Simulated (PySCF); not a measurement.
Job for PySCF: R-B3LYP/6-31G* on SiH4 (SMILES [SiH4]).

```python
from pyscf import gto, scf, dft, mp
from pyscf.data.elements import chemcore

mol = gto.M(
    atom='''
    Si   -0.08844837    0.05609210    0.07425440
    H     0.20433039   -1.17421800    0.84566938
    H    -1.31282739    0.69460376    0.60054249
    H    -0.29472636   -0.31395754   -1.34560938
    H     1.05693863    0.98628997    0.17453923
    ''',
    basis='6-31g*',
    cart=True,
    charge=0, spin=0, verbose=3, max_memory=1800)
mf = dft.RKS(mol, xc='b3lyp')
mf.conv_tol = 1e-8
mf.max_cycle = 100
mf.kernel()
if not mf.converged:
    mf = mf.newton().run(mf.mo_coeff, mf.mo_occ)
```

### Question
Give the final energy of this run.

### Answer
-291.8836 hartree.
